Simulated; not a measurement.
# Worked example: correlation energy of H₂Ge–SH, doublet

Geometry: a point of a stretch scan, not a stationary point.

```
atom    x (Å)    y (Å)    z (Å)
  Ge   0.0593   0.0428   1.2710
   S  -0.0959  -0.1311  -2.8935
   H  -0.8215   1.2157   1.7723
   H  -0.5141  -1.3133   1.7409
   H   0.1142   1.1848  -3.0606
```

Basis cc-pVDZ. Only valence electrons are correlated (noble-gas cores and the filled d shells of p-block atoms frozen), which leaves 13 electrons in 41 orbitals. Prefix R: restricted or restricted open-shell reference; prefix U: unrestricted. No spin–orbit coupling is included, and no scalar relativity.

Full CI isn't at hand for all of this; UCCSDT(Q) serves as the reference, and is uncertain by about the last step of the cluster series.

Unrestricted rows (U) aren't spin-pure: their determinants' ⟨S²⟩ exceeds S(S+1) by up to 0.48, so they mix in states of higher spin.

Runs differ by some tens of microhartree through their thresholds and, for an open shell, their frozen cores, so steps under 0.03 kcal/mol mean nothing.

```csv
level,total energy (hartree)
UHF,-2474.530913
UMP2,-2474.718385
UCCSD,-2474.768255
UCCSD(T),-2474.772639
UCCSDT,-2474.773998
UCCSDT(Q),-2474.774282
```

Task: What is the correlation energy at UCCSDT(Q), and what share of it do UMP2 and UCCSD recover?

Result: E(corr) = -2474.774282 − (-2474.530913) = -0.243369 hartree = -6.622 eV. UMP2: -0.187472 / -0.243369 = 77.03 %. UCCSD: -0.237342 / -0.243369 = 97.52 %.

Task: By how many kcal/mol does UCCSD(T) miss UCCSDT(Q) (1 hartree = 627.509 kcal/mol), and which steps make up the rest?

Result: -2474.772639 − (-2474.774282) = 0.001643 hartree = 1.03 kcal/mol. Steps: UCCSDT − UCCSD(T) = -0.85, UCCSDT(Q) − UCCSDT = -0.18 kcal/mol. Differences between like states or geometries often cancel part of this.

Time and hardware: 18 timed runs behind this (inputs of 5 atoms) took 5 s to 8.2 min of wall time each (median 11 s), on one thread of Arm Neoverse V1. For example: CCSD(T)/cc-pVDZ (2 runs), 31 to 73 s each; CCSDT(Q)/cc-pVDZ (2 runs), 4.4 to 8.2 min each. Launch command: `dft run in.yaml --threads 1 --pin off --events-out ev --progress --plain --max-ram 2393MiB`. The times give a sense of scale, and aren't a controlled comparison. The hosts were shared, and the program was a development build.
